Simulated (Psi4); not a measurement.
Two rigid molecules brought together: H3N ··· CH4 (SMILES N and C). Monomers: optimised at B3LYP-D3(BJ) (def2-TZVP), held rigid. Orientation: lowest of the rigid-body minima from ten starts at GFN2-xTB. The monomers approach along the line of their centres of mass (distance R); nothing else relaxes.

Computed with SAPT0/jun-cc-pVDZ, frozen core in Psi4.

Components in kcal/mol:

| R / Å | electrostatics | exchange | induction | dispersion | total |
|---|---|---|---|---|---|
| 2.91 | -14.63 | 34.54 | -6.13 | -4.34 | 9.43 |
| 3.10 | -8.54 | 19.30 | -3.50 | -2.78 | 4.49 |
| 3.27 | -5.31 | 11.39 | -2.16 | -1.90 | 2.02 |
| 3.50 | -2.85 | 5.54 | -1.15 | -1.18 | 0.36 |
| 3.69 | -1.74 | 3.04 | -0.70 | -0.81 | -0.22 |
| 3.93 | -0.98 | 1.42 | -0.39 | -0.52 | -0.46 |
| 4.17 | -0.58 | 0.66 | -0.23 | -0.34 | -0.48 |
| 4.49 | -0.31 | 0.24 | -0.12 | -0.19 | -0.39 |
| 4.98 | -0.15 | 0.05 | -0.05 | -0.09 | -0.24 |
| 5.69 | -0.07 | 0.00 | -0.02 | -0.04 | -0.12 |
| 6.69 | -0.03 | 0.00 | -0.01 | -0.01 | -0.05 |
| 8.02 | -0.01 | 0.00 | 0.00 | 0.00 | -0.02 |
